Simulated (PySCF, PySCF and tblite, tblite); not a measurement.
# C₃H₆FNO: conformers and averaged spectra, part 3 of 3

PySCF and tblite. Atoms count from 0.

## Step 9: The ensemble: properties at PBE0/pcSseg-1

The job: settings as JSON, then the geometry in Å.

```
{"job": {"study": "conf", "smiles": "[H]/N=C(\\CO)CF", "search": {"seed": 9403, "n_embed": 150, "ff_keep": 22, "window": 2.0, "nmax": 10, "temps": [100, 250, 298.15, 320, 600], "t_ref": 298.15, "order": 0.001, "w0": 200.0}, "level": {"nmr": {"xc": "PBE0", "basis": "pcSseg-1"}, "sp": {"xc": "B3LYP", "basis": "def2-TZVP"}, "j": {"xc": "B3LYP", "basis": {"default": "6-31G*", "H": "pcJ-1", "F": "pcJ-1"}, "nuclei": ["H", "F", "P", "Si", "B"]}}, "kind": "conf"}, "charge": 0, "multiplicity": 1}
N     -0.278982     1.708704     0.157890
C     -0.303216     0.462168     0.027655
C      0.900297    -0.454067     0.000313
O      2.066132     0.320063     0.149175
C     -1.639917    -0.217256    -0.115235
F     -1.513343    -1.574845    -0.268968
H      0.661865     2.087149     0.250869
H      0.897917    -1.002623    -0.953125
H      0.796923    -1.189301     0.811914
H      2.833372    -0.259233     0.130576
H     -2.169499     0.163714    -0.993834
H     -2.250351    -0.045159     0.776743
```

The program printed:

```text
conformer  sym    E(xTB)   E(DFT)   G(298.15 K)  weight  dipole/D
    1     C1      0.000    0.040    0.004   0.4985    0.791
    2     Cs      0.586    0.000    0.000   0.5016    2.332

mean shielding (ppm) by class
class atoms           100 K      250 K   298.15 K      320 K      600 K
  0 N  0            -62.364    -62.267    -62.257    -62.254     -62.23
  1 C  1              3.881      3.536      3.501      3.489      3.404
  2 C  2            119.948    119.911    119.907    119.906    119.897
  3 O  3            324.375    324.415    324.419     324.42     324.43
  4 C  4             97.867     97.848     97.846     97.845      97.84
  5 F  5            448.603    448.351    448.326    448.317    448.254
  6 H  6             20.213     20.226     20.227     20.228     20.231
  7 H  7,8           27.114     27.118     27.119     27.119      27.12
  8 H  9             31.151     31.211     31.217     31.219     31.234
  9 H  10,11         26.235     26.235     26.236     26.236     26.236
```

It took 65 s on 1 thread of AMD EPYC 7B13, shared host. This counts the runs that the step sums up.

The search (ETKDG and KDG, MMFF94s, GFN2-xTB) embedded 150 structures, kept 5 distinct ones after the force field and 3 after xTB; 2 were carried on (window 2.0 kcal/mol at the search's own energies). Energies: B3LYP/def2-TZVP with D3(BJ).

Conformer by conformer (298 K):

```
no.  group  mirror pair  ΔE xTB  ΔE DFT    ΔG  weight (%)  μ (D)  N0–C1–C2–O3 (°)  C1–C2–O3–H9 (°)  N0–C1–C4–F5 (°)     A, B, C (GHz)
  1     C1          yes    0.00    0.04  0.00        49.8   0.79                5               67             -162  5.99, 2.48, 1.82
  2     Cs           no    0.59    0.00  0.00        50.2   2.33                0             -180              179  6.01, 2.51, 1.81
```

Energies in kcal/mol. ΔG holds xTB vibrations and rotation, symmetry numbers and mirror pairs.

Weights (%) by temperature:

```
no.  100 K  250 K  298 K  320 K  600 K
  2   57.8   50.9   50.2   49.9   48.2
  1   42.2   49.1   49.8   50.1   51.8
```

Other ways of weighting, at the same temperature:

```
                      scheme    2   1  mean μ (D)
             DFT free energy   50  50        1.56
DFT energy, symmetry counted   35  65        1.33
            DFT energy alone   52  48        1.59
xTB energy, symmetry counted   16  84        1.03
             xTB free energy   26  74        1.19
       lowest conformer only  100   0        2.33
               equal weights   50  50        1.56
```

Shifts against references run at the same level ($^{15}$N NH3 267.7, $^{13}$C TMS 186.9, $^{17}$O H2O 336.1, $^{1}$H TMS 31.72, $^{19}$F CFCl3 170.9 ppm of shielding), by class of atoms, at 298 K:

```
   atoms                         environment   no. 2   no. 1  average
      C1                          C=N carbon   180.9   185.9    183.4
      C4                 sp3 CH2 bonded to F    88.9    89.2     89.1
      C2                 sp3 CH2 bonded to O    66.7    67.3     67.0
      H6       hydrogen on an imine nitrogen   11.58   11.40    11.49
H10, H11  hydrogen on an sp3 CH2 bonded to F    5.48    5.48     5.48
  H7, H8  hydrogen on an sp3 CH2 bonded to O    4.63    4.57     4.60
      H9       hydrogen on an alcohol oxygen    0.93    0.06     0.50
      N0                      imine nitrogen   330.7   329.3    330.0
      O3                      alcohol oxygen    11.9    11.4     11.7
      F5           fluorine on an sp3 carbon  -279.2  -275.6   -277.4
```

Couplings (Hz, B3LYP/pcJ-1+6-31G*; one pair named for each class, the eight largest averages at most for each number of bonds), from conformers that hold 100 % of the weight:

```
   pair  bonds  no. 2  no. 1  average
 F5–H10      2   54.5   54.8     54.6
  H7–H8      2  -17.6  -19.6    -18.6
H10–H11      2  -17.8  -17.3    -17.5
  H7–H9      3    1.3    8.8      5.0
  F5–H6      4    8.5    7.6      8.0
 H6–H10      4   -3.8   -3.4     -3.6
  H6–H7      4   -3.0   -2.7     -2.9
  F5–H7      4    3.2    2.4      2.8
 H7–H11      4   -2.1   -2.0     -2.0
 H7–H10      4   -1.2   -1.1     -1.1
```

Effective distances for nuclear Overhauser effects, ⟨r⁻⁶⟩^(−1/6) as a mean over all pairs of two classes, so longer than the nearest pair where a class holds remote atoms (Å): H7···H9 2.41; H6···H9 2.55; H6···H7 3.32; H7···H10 3.43; H6···H10 3.64.

## Step 10: Shieldings, conformer 1: B3LYP/cc-pVDZ

The job: settings as JSON, then the geometry in Å.

```
{"job": {"xc": "B3LYP", "basis": "cc-pVDZ", "kind": "nmr", "pop": false}, "charge": 0, "multiplicity": 1}
N     -0.230860     1.640030     0.018680
C      0.162102     0.443527     0.034440
C     -0.763285    -0.744854     0.230561
O     -2.114365    -0.352690     0.205243
C      1.624977     0.148140    -0.140452
F      1.831379    -1.205275    -0.133301
H     -1.241058     1.719591     0.173086
H     -0.571280    -1.188037     1.215208
H     -0.550392    -1.510862    -0.531325
H     -2.357185    -0.057538    -0.681447
H      2.214264     0.573753     0.679988
H      1.996901     0.533528    -1.096709
```

The program printed:

```text
coarse grid: 10216 points
cycle   1  E = -347.5794641113  dE =  8.009e-01  |g| = 8.542e-01  |ddm| = 6.332e+00
cycle   2  E = -347.3369720279  dE =  2.425e-01  |g| = 1.406e+00  |ddm| = 2.782e+00
cycle   3  E = -347.7078857784  dE = -3.709e-01  |g| = 1.754e-01  |ddm| = 1.786e+00
cycle   4  E = -347.7142464841  dE = -6.361e-03  |g| = 7.437e-02  |ddm| = 3.223e-01
cycle   5  E = -347.7153390840  dE = -1.093e-03  |g| = 1.982e-02  |ddm| = 1.074e-01
cycle   6  E = -347.7154263143  dE = -8.723e-05  |g| = 3.881e-03  |ddm| = 3.646e-02
cycle   7  E = -347.7154294679  dE = -3.154e-06  |g| = 6.395e-04  |ddm| = 6.177e-03
final grid: 99664 points
cycle   8  E = -347.7267247276  dE = -2.560e-05  |g| = 5.107e-03  |ddm| = 4.094e-02
cycle   9  E = -347.7267219986  dE =  2.729e-06  |g| = 6.451e-03  |ddm| = 1.900e-02
cycle  10  E = -347.7267308370  dE = -8.838e-06  |g| = 8.191e-04  |ddm| = 1.012e-02
cycle  11  E = -347.7267309488  dE = -1.119e-07  |g| = 1.709e-04  |ddm| = 1.260e-03
cycle  12  E = -347.7267309518  dE = -2.914e-09  |g| = 1.195e-04  |ddm| = 3.272e-04
cycle  13  E = -347.7267309548  dE = -3.087e-09  |g| = 1.570e-05  |ddm| = 1.584e-04
cycle  14  E = -347.7267309549  dE = -4.820e-11  |g| = 6.743e-06  |ddm| = 3.205e-05
converged SCF energy = -347.7267309549

GIAO shielding tensors (ppm)
atom      isotropic    diamagn.    paramagn.     s11        s22        s33       span
  0 N      -33.637     323.684    -357.321   -355.883    -35.608    290.581    646.465
  1 C       16.318     256.593    -240.275    -89.225     16.648    121.532    210.757
  2 C      130.686     250.008    -119.321    112.174    115.062    164.823     52.649
  3 O      320.410     383.649     -63.238    284.934    292.154    384.142     99.208
  4 C      112.272     244.339    -132.067     80.049     93.652    163.115     83.066
  5 F      445.486     472.824     -27.338    415.922    439.882    480.654     64.732
  6 H       20.584      34.962     -14.378     10.829     23.155     27.768     16.939
  7 H       27.562      30.616      -3.054     23.150     27.988     31.548      8.397
  8 H       27.211      31.994      -4.782     21.720     27.374     32.540     10.819
  9 H       32.392      33.444      -1.053     24.814     28.250     44.111     19.297
 10 H       26.453      28.355      -1.902     22.709     26.444     30.206      7.497
 11 H       26.498      28.728      -2.229     22.913     26.381     30.200      7.287
```

Run time: 6.7 s. Hardware: 1 thread of AMD EPYC 7B13, shared host; peak memory 0.63 GiB.

Key values: HOMO -7.09 eV, LUMO -0.16 eV; dipole 1.08 D.

## Step 11: Shieldings, conformer 2: B3LYP/cc-pVDZ

The job: settings as JSON, then the geometry in Å.

```
{"job": {"xc": "B3LYP", "basis": "cc-pVDZ", "kind": "nmr", "pop": false}, "charge": 0, "multiplicity": 1}
N     -0.257177     1.708768     0.160038
C     -0.316944     0.459818     0.027427
C      0.890020    -0.454541    -0.000460
O      2.050249     0.333998     0.149611
C     -1.656161    -0.207981    -0.114645
F     -1.486321    -1.559371    -0.264643
H      0.708208     2.039867     0.248083
H      0.900100    -1.005714    -0.955141
H      0.799024    -1.193487     0.812576
H      2.835549    -0.225796     0.133586
H     -2.190855     0.156083    -0.999228
H     -2.274495    -0.052328     0.776770
```

The program printed:

```text
coarse grid: 10216 points
cycle   1  E = -347.5771286959  dE =  8.037e-01  |g| = 8.565e-01  |ddm| = 6.322e+00
cycle   2  E = -347.3301692635  dE =  2.470e-01  |g| = 1.406e+00  |ddm| = 2.838e+00
cycle   3  E = -347.7062771976  dE = -3.761e-01  |g| = 1.852e-01  |ddm| = 1.827e+00
cycle   4  E = -347.7133937706  dE = -7.117e-03  |g| = 7.342e-02  |ddm| = 3.250e-01
cycle   5  E = -347.7144519400  dE = -1.058e-03  |g| = 1.748e-02  |ddm| = 1.030e-01
cycle   6  E = -347.7145203059  dE = -6.837e-05  |g| = 3.832e-03  |ddm| = 3.377e-02
cycle   7  E = -347.7145234858  dE = -3.180e-06  |g| = 5.263e-04  |ddm| = 6.235e-03
final grid: 99664 points
cycle   8  E = -347.7262719403  dE = -2.826e-05  |g| = 5.280e-03  |ddm| = 4.002e-02
cycle   9  E = -347.7262686327  dE =  3.308e-06  |g| = 6.870e-03  |ddm| = 1.942e-02
cycle  10  E = -347.7262782013  dE = -9.569e-06  |g| = 7.437e-04  |ddm| = 1.036e-02
cycle  11  E = -347.7262782957  dE = -9.434e-08  |g| = 1.572e-04  |ddm| = 1.257e-03
cycle  12  E = -347.7262782996  dE = -3.924e-09  |g| = 5.592e-05  |ddm| = 2.580e-04
cycle  13  E = -347.7262783001  dE = -4.843e-10  |g| = 3.127e-05  |ddm| = 1.087e-04
converged SCF energy = -347.7262783001

GIAO shielding tensors (ppm)
atom      isotropic    diamagn.    paramagn.     s11        s22        s33       span
  0 N      -36.979     323.572    -360.551   -360.001    -42.382    291.444    651.445
  1 C       21.524     254.733    -233.209    -82.304     27.806    119.071    201.375
  2 C      131.822     250.624    -118.802    106.767    122.674    166.026     59.259
  3 O      321.820     380.789     -58.969    288.733    302.733    373.994     85.261
  4 C      112.541     243.681    -131.140     81.737     93.023    162.862     81.124
  5 F      445.651     473.415     -27.763    417.179    437.624    482.152     64.973
  6 H       20.457      34.191     -13.733     10.971     22.299     28.101     17.129
  7 H       27.256      31.852      -4.595     22.115     27.645     32.009      9.894
  8 H       27.261      31.866      -4.605     22.135     27.657     31.991      9.856
  9 H       31.452      30.401       1.052     22.101     28.493     43.763     21.662
 10 H       26.504      28.144      -1.641     22.962     26.379     30.170      7.208
 11 H       26.500      28.178      -1.677     22.974     26.369     30.157      7.184
```

It took 6.4 s on 1 thread of AMD EPYC 7B13, shared host; peak memory 0.63 GiB.

Key values: HOMO -7.00 eV, LUMO 0.05 eV; dipole 2.11 D.

## Step 12: Averages: properties at B3LYP/cc-pVDZ

The job: settings as JSON, then the geometry in Å.

```
{"job": {"study": "conf", "smiles": "[H]/N=C(\\CO)CF", "search": {"seed": 9403, "n_embed": 150, "ff_keep": 22, "window": 2.0, "nmax": 10, "temps": [100, 250, 298.15, 320, 600], "t_ref": 298.15, "order": 0.001, "w0": 200.0}, "level": {"nmr": {"xc": "B3LYP", "basis": "cc-pVDZ"}, "alter": {"geometry": "GFN1-xTB"}, "change": "B3LYP/cc-pVDZ; GFN1-xTB geometries", "top": 4}, "kind": "conf"}, "charge": 0, "multiplicity": 1}
N     -0.230860     1.640030     0.018680
C      0.162102     0.443527     0.034440
C     -0.763285    -0.744854     0.230561
O     -2.114365    -0.352690     0.205243
C      1.624977     0.148140    -0.140452
F      1.831379    -1.205275    -0.133301
H     -1.241058     1.719591     0.173086
H     -0.571280    -1.188037     1.215208
H     -0.550392    -1.510862    -0.531325
H     -2.357185    -0.057538    -0.681447
H      2.214264     0.573753     0.679988
H      1.996901     0.533528    -1.096709
```

The program printed:

```text
conformer  sym    E(xTB)   E(DFT)   G(298.15 K)  weight  dipole/D
    1     C1      0.000    0.000    0.000   0.6866    1.084
    2     Cs      0.586    0.429    0.465   0.3134    2.108

mean shielding (ppm) by class
class atoms           100 K      250 K   298.15 K      320 K      600 K
  0 N  0             -34.02    -34.597    -34.685    -34.716    -34.927
  1 C  1             16.916     17.814      17.95       18.0     18.327
  2 C  2            130.817    131.013    131.042    131.053    131.125
  3 O  3            320.572    320.815    320.852    320.865    320.954
  4 C  4            112.303    112.349    112.356    112.359    112.376
  5 F  5            445.505    445.534    445.538     445.54     445.55
  6 H  6              20.57     20.548     20.544     20.543     20.535
  7 H  7,8           27.372      27.35     27.346     27.345     27.337
  8 H  9             32.284     32.122     32.097     32.088     32.029
  9 H  10,11         26.479     26.483     26.484     26.484     26.486
```

Wall time 13 s (1 thread of AMD EPYC 7B13, shared host). This counts the runs that the step sums up.

Against the first level, at 298 K (shieldings, ppm; largest changes first):

```
   atoms  PBE0/pcSseg-1  B3LYP/cc-pVDZ  change
      N0          -62.3          -34.7   +27.6
      C4           97.8          112.4   +14.5
      C1            3.5           17.9   +14.4
      C2          119.9          131.0   +11.1
      O3          324.4          320.9    -3.6
      F5          448.3          445.5    -2.8
      H9          31.22          32.10   +0.88
      H6          20.23          20.54   +0.32
H10, H11          26.24          26.48   +0.25
  H7, H8          27.12          27.35   +0.23
```

Weights: from B3LYP/def2-TZVP energies 1: 50 %, 2: 50 %; from B3LYP/cc-pVDZ energies 1: 69 %, 2: 31 % (with a dispersion term where the level has one and the same thermal terms, so they don't follow from the SCF energies alone). Times: 65 s and 13 s.

## Step 13: Outcome

This closing draws on all 3 parts.

```
                                quantity                                                value
                              conformers  2; the first in weight is no. 2 (Cs), 50 % at 298 K
                 root-mean-square dipole                                               1.74 D
averaged $^{13}$C shifts (PBE0/pcSseg-1)                                183.4, 89.1, 67.0 ppm
 averaged $^{1}$H shifts (PBE0/pcSseg-1)                          11.49, 5.48, 4.60, 0.50 ppm
averaged $^{19}$F shifts (PBE0/pcSseg-1)                                           -277.4 ppm
```

What this shows: Conformer 2 leads with 50 % at 298 K, and its share goes from 58 % at 100 K to 48 % at 600 K. Among conformers over 5 %, H9 differs by 0.87 ppm, while the average moves by 0.08 ppm from 100 to 600 K. Among vicinal couplings, H7–H9 differs most between the conformers listed (1.3 for no. 2, 8.8 for no. 1; average 5.0 Hz). Protons on O, N, S or Se exchange and bind to solvent, so their values hold for the lone molecule only. Going from PBE0/pcSseg-1 to B3LYP/cc-pVDZ moves N0 most, by 27.6 ppm of raw shielding (the geometries differ too); the energies behind the two averages rank different conformers first.
